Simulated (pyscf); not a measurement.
Four-centre exchange: H₃C–Zn–NH₂ (SMILES [CH3][Zn][NH2]) + H₂ (SMILES [H][H]) → H₃C–Zn–NH₂ (SMILES [CH3][Zn][NH2]) + H₂ (SMILES [H][H])

Gas phase, singlet surface, charge 0. Bonds broken: C1–H4, H9–H10. Bonds formed: C1–H9, H4–H10. Single points on ωB97X-D3(BJ)/def2-SVP structures (PySCF, gas phase).

Transition state (Å):

```xyz
10

C     -1.3266     0.6384     0.0249
Zn     0.1225    -0.5647    -0.4362
N      1.5182    -1.6679    -0.7936
H     -2.7582     1.0068     0.8186
H     -2.2007     0.6371    -0.6132
H     -1.1982     1.2593     0.9022
H      2.0955    -1.5562    -1.6217
H      1.5004    -2.6528    -0.5460
H     -2.1204     2.1145    -0.0547
H     -2.9306     1.9676     0.5397
```

One imaginary mode, 2193i cm⁻¹; descent along it reached the two sides named.

```csv
bond,change,reactant side (Å),saddle,product side
C1–H4,breaks,1.104,1.678,3.9
H9–H10,breaks,0.769,1.016,2.8
C1–H9,forms,3.8,1.678,1.104
H4–H10,forms,2.7,1.015,0.760
```

Electronic energies relative to the separated reactants (kJ/mol):

| level | barrier | reaction energy | reverse barrier |
|---|---|---|---|
| ωB97X-D3(BJ)/def2-TZVP | 493.9 | 0.0 | 493.9 |
| PBE/def2-TZVP | 435.9 | 0.0 | 435.9 |
| r²SCAN/def2-TZVP | 461.3 | 0.0 | 461.3 |
| B3LYP-D3(BJ)/def2-TZVP | 470.4 | 0.0 | 470.4 |
| PBE0-D3(BJ)/def2-TZVP | 464.8 | 0.0 | 464.8 |
| M06-2X/def2-TZVP | 495.0 | 0.0 | 495.0 |
| ωB97M-D3(BJ)/def2-TZVP | 477.1 | 0.0 | 477.1 |
| HF/def2-TZVP | 593.1 | 0.0 | 593.1 |

With ωB97M-D3(BJ)/def2-TZVP energies and thermal terms (ideal gas, 1 atm, RRHO with modes under 100 cm⁻¹ raised to 100, one conformer, R ln 2 for chiral ones without a mode under 150 cm⁻¹), in kJ/mol:

```tsv
T (K)	ΔH‡	ΔG‡	ΔH	ΔG
298	470.0	504.6	0.0	0.0
600	467.3	541.0	0.0	0.0
900	467.9	577.8	0.0	0.0
1200	469.8	614.2	0.0	0.0
```

The same reactants have a lower exit, to H₃C–ZnH + NH₃ (barrier +104.3 kJ/mol at ωB97M-D3(BJ)/def2-TZVP, against +477.1 kJ/mol here). This is the saddle that the search found; another between the same sides may lie lower. Elements up to Kr have no core potential and no relativistic terms here.
